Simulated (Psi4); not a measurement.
# singlet CN+ at 6 levels

Aim: a comparison of 6 runs (CAM-B3LYP/cc-pVTZ, M06-2X/cc-pVTZ, M06-L/cc-pVTZ, TPSS/cc-pVTZ, r2SCAN/cc-pVTZ, MP2/cc-pVTZ) of singlet CN+. 

Program for the calculation: Psi4 1.11.

### Step 1. Starting point

CN+ has 2 atoms, charge +1, and is taken as a singlet. SMILES of the parent species: `[C]#N`. The coordinates come from a PBE0-D4/def2-TZVP relaxation. That shape belongs to the parent species and isn't relaxed for this state.

Bond lengths: C1–N2 1.160 Å.

### Step 2. The energy at CAM-B3LYP/cc-pVTZ (run 1)

job.py

```python
import psi4

psi4.set_memory(1600000000)
psi4.set_num_threads(1)
psi4.core.set_output_file('output.dat', False)

m = psi4.geometry("""
1 1
C      0.93654827    -0.30311207     0.48225811
N     -0.93654827     0.30311207    -0.48225811
units bohr
symmetry c1
""")

psi4.set_options({
    'basis': 'cc-pVTZ',
    'reference': 'rks',
    'puream': True,
    'e_convergence': 1e-09,
    'd_convergence': 1e-08,
    'scf_type': 'pk',
    'dft_radial_points': 99,
    'dft_spherical_points': 590,
})

e_tot, wfn = psi4.energy('cam-b3lyp', molecule=m, return_wfn=True)
psi4.oeprop(wfn, 'DIPOLE', 'MAYER_INDICES', 'MULLIKEN_CHARGES')
print('E =', round(e_tot, 9))
```

Launch:

```console
$ python job.py
```

output.dat:

```text
[...]
  Running in c1 symmetry.
[...]
  Nuclear repulsion =   19.157741520241903
[...]
  Multiplicity = 1
[...]
  Nalpha       = 6
  Nbeta        = 6
[...]
    Number of basis functions: 60
[...]
   @RKS iter   1:   -91.92026983187829    7.60188e-02   1.08227e-02 ADIIS/DIIS
[...]
   @RKS iter  11:   -92.13183847636304   -3.15765e-11   2.67480e-09 DIIS
[...]
  @RKS Final Energy:   -92.13183847636304
   => Energetics <=
    Nuclear Repulsion Energy =             19.1577415202419026
    One-Electron Energy =                -157.0627610115639925
    Two-Electron Energy =                  54.3960378459939946
    DFT Exchange-Correlation Energy =      -8.6228568310349587
    Empirical Dispersion Energy =           0.0000000000000000
    VV10 Nonlocal Energy =                  0.0000000000000000
    Total Energy =                        -92.1318384763630718
[...]
 Multipole Moments:
 ------------------------------------------------------------------------------------
     Multipole            Electronic (a.u.)      Nuclear  (a.u.)        Total (a.u.)
 ------------------------------------------------------------------------------------
 L = 1.  Multiply by 2.5417464519 to convert [e a0] to [Debye]
 Dipole X            :          0.0000000            0.0000000            0.0000000
 Dipole Y            :         -0.0000000           -0.0000000           -0.0000000
 Dipole Z            :          0.8348091            0.0015550            0.8363641
 Magnitude           :                                                    0.8363641
[...]
  Mulliken Charges: (a.u.)
   Center  Symbol    Alpha    Beta     Spin     Total
       1     C     2.70231  2.70231  0.00000  0.59537
       2     N     3.29769  3.29769  0.00000  0.40463
   Total alpha =  6.00000, Total beta =  6.00000, Total charge =  1.00000
  Mayer Bond Indices:
[...]
```

The script printed:

```text
E = -92.131838476
```

Run time: 6 s. Hardware: 1 thread of Intel Xeon Platinum 8375C at 2.90GHz (Ice Lake), shared host; peak memory 0.45 GiB.

### Step 3. Energy and gradient at M06-2X/cc-pVTZ (run 2)

job.dat

```
memory 1.6 GB

molecule system {
  1 1
  C      0.495600    -0.160400     0.255200
  N     -0.495600     0.160400    -0.255200
  symmetry c1
  no_reorient
  no_com
}

set {
  reference rks
  puream true
  e_convergence 1e-09
  d_convergence 1e-08
  scf_type pk
  dft_radial_points 99
  dft_spherical_points 590
}

result, w = gradient('m06-2x/cc-pVTZ', return_wfn=True)
```

Launch:

```console
$ psi4 job.dat job.out -n 1
```

job.out:

```text
[...]
  Running in c1 symmetry.
[...]
  Nuclear repulsion =   19.157741572308012
[...]
  Multiplicity = 1
[...]
  Nalpha       = 6
  Nbeta        = 6
[...]
    Number of basis functions: 60
[...]
   @RKS iter   1:   -91.95613562094591    6.98795e-02   1.00541e-02 DIIS/ADIIS
[...]
   @RKS iter  12:   -92.14583184115916   -6.96332e-13   2.63879e-09 DIIS
[...]
  @RKS Final Energy:   -92.14583184115916
   => Energetics <=
    Nuclear Repulsion Energy =             19.1577415723080122
    One-Electron Energy =                -156.9731347234013583
    Two-Electron Energy =                  51.3274608585354031
    DFT Exchange-Correlation Energy =      -5.6578995486012111
    Empirical Dispersion Energy =           0.0000000000000000
    VV10 Nonlocal Energy =                  0.0000000000000000
    Total Energy =                        -92.1458318411591648
[...]
 Multipole Moments:
 ------------------------------------------------------------------------------------
     Multipole            Electronic (a.u.)      Nuclear  (a.u.)        Total (a.u.)
 ------------------------------------------------------------------------------------
 L = 1.  Multiply by 2.5417464519 to convert [e a0] to [Debye]
 Dipole X            :          1.5833742           -0.9365483            0.6468259
 Dipole Y            :         -0.5124561            0.3031121           -0.2093440
 Dipole Z            :          0.8153291           -0.4822581            0.3330710
 Magnitude           :                                                    0.7570634
[...]
  -Total Gradient:
     Atom            X                  Y                   Z
    ------   -----------------  -----------------  -----------------
       1       -0.016837355441     0.005449378153    -0.008670082947
       2        0.016831332316    -0.005447428780     0.008666981451
[...]
```

Run time: 9.6 s. Hardware: 1 thread of Intel Xeon Platinum 8375C at 2.90GHz (Ice Lake), shared host; peak memory 0.72 GiB.

Runs 3 to 5 aren't shown in full; the table further down has their settings and results.

### Step 4. A single-point energy at MP2/cc-pVTZ (run 6)

cn.json

```json
{
  "schema_name": "qcschema_input",
  "schema_version": 1,
  "molecule": {
    "schema_name": "qcschema_molecule",
    "schema_version": 2,
    "symbols": ["C", "N"],
    "geometry": [0.93654827, -0.30311207, 0.48225811, -0.93654827, 0.30311207, -0.48225811],
    "molecular_charge": 1,
    "molecular_multiplicity": 1,
    "fix_symmetry": "c1",
    "fix_com": true,
    "fix_orientation": true
  },
  "driver": "energy",
  "model": {
    "method": "mp2",
    "basis": "cc-pVTZ"
  },
  "keywords": {
    "puream": true,
    "e_convergence": 1e-09,
    "d_convergence": 1e-08,
    "scf_type": "pk",
    "num_frozen_docc": 2,
    "mp2_type": "conv"
  }
}
```

Launch:

```console
$ psi4 --qcschema cn.json -n 1 --memory 1600MB
```

stdout:

```text
[...]
  Running in c1 symmetry.
[...]
  Nuclear repulsion =   19.157741520241903
[...]
  Multiplicity = 1
[...]
  Nalpha       = 6
  Nbeta        = 6
[...]
    Number of basis functions: 60
[...]
   @RHF iter   1:   -91.48340855345512   -2.30490e-01   8.68615e-03 ADIIS/DIIS
[...]
   @RHF iter  11:   -91.64150875160583   -8.60325e-11   8.34541e-09 DIIS
[...]
  @RHF Final Energy:   -91.64150875160583
   => Energetics <=
    Nuclear Repulsion Energy =             19.1577415202419026
    One-Electron Energy =                -156.7733270582643570
    Two-Electron Energy =                  45.9740767864166315
    Total Energy =                        -91.6415087516058264
[...]
 Multipole Moments:
 ------------------------------------------------------------------------------------
     Multipole            Electronic (a.u.)      Nuclear  (a.u.)        Total (a.u.)
 ------------------------------------------------------------------------------------
 L = 1.  Multiply by 2.5417464519 to convert [e a0] to [Debye]
 Dipole X            :          1.8409444           -0.9365483            0.9043961
 Dipole Y            :         -0.5958181            0.3031121           -0.2927061
 Dipole Z            :          0.9479601           -0.4822581            0.4657019
 Magnitude           :                                                    1.0585308
[...]
	SCS-MP2 Total Energy (a.u.)        :   -92.02651861115272
	SOS-MP2 Total Energy (a.u.)        :   -91.99371575728431
	SCSN-MP2 Total Energy (a.u.)       :   -91.81470782003110
[...]
	SOS-PI-MP2 Total Energy (a.u.)     :   -92.05241692489739
[...]
	MP2 Total Energy (a.u.)            :   -92.03342315127649
[...]
```

The result, in JSON:

```text
{
 "driver": "energy",
 "model": {
  "method": "mp2",
  "basis": "cc-pVTZ"
 },
 "success": true,
 "return_result": -92.0334231512765,
 "properties": {
  "calcinfo_nbasis": 60,
  "calcinfo_nmo": 60,
  "calcinfo_nalpha": 6,
  "calcinfo_nbeta": 6,
  "calcinfo_natom": 2,
  "nuclear_repulsion_energy": 19.157741520241903,
  "return_energy": -92.0334231512765,
  "scf_one_electron_energy": -156.77332705826436,
  "scf_two_electron_energy": 45.97407678641663,
  "scf_dipole_moment": [0.9043960851606292, -0.2927060764022984, 0.46570194051064606],
  "scf_total_energy": -91.64150875160583,
  "scf_iterations": 11,
  "mp2_same_spin_correlation_energy": -0.09840856160526656,
  "mp2_opposite_spin_correlation_energy": -0.29350583806539654,
  "mp2_singles_energy": 0.0,
  "mp2_doubles_energy": -0.3919143996706631,
  "mp2_correlation_energy": -0.391914399670668,
  "mp2_total_energy": -92.0334231512765
 }
}
```

It took 2.6 s on 1 thread of Intel Xeon Platinum 8375C at 2.90GHz (Ice Lake), shared host; peak memory 0.26 GiB.

### Step 5. All runs side by side

| run | level | task | frozen core orbitals | mp2 type | energy (Eh) | HOMO energy (eV) | LUMO energy (eV) | HOMO–LUMO gap (eV) | wall time |
| --- | --- | --- | --- | --- | --- | --- | --- | --- | --- |
| 1 | CAM-B3LYP/cc-pVTZ | energy | 0 | – | -92.131838 | -22.97 | -17.40 | 5.57 | 6 s |
| 2 | M06-2X/cc-pVTZ | gradient | 0 | – | -92.145832 | -22.94 | -17.44 | 5.50 | 9.6 s |
| 3 | M06-L/cc-pVTZ | energy | 0 | – | -92.194826 | -20.08 | -19.27 | 0.81 | 7.2 s |
| 4 | TPSS/cc-pVTZ | energy | 0 | – | -92.220408 | -20.04 | -19.60 | 0.44 | 9.6 s |
| 5 | r2SCAN/cc-pVTZ | gradient | 0 | – | -92.138377 | -20.26 | -19.69 | 0.57 | 10 s |
| 6 | MP2/cc-pVTZ | energy | 2 | conv | -92.033423 | -24.93 | -14.29 | 10.64 | 2.6 s |

### Step 6. Summary of results

| quantity | value |
| --- | --- |
| run 6: total energy | -92.03342 Eh |
| run 6: HOMO energy (Hartree–Fock orbitals) | -24.93 eV |
| run 6: LUMO energy (Hartree–Fock orbitals) | -14.29 eV |
| run 6: HOMO–LUMO gap (Hartree–Fock orbitals) | 10.64 eV |
| run 6: correlation energy (2 core orbitals frozen) | -391.9 mEh |

In words: Totals of different functionals can't be ranked against each other. All runs together took 45 s, the longest 10 s.
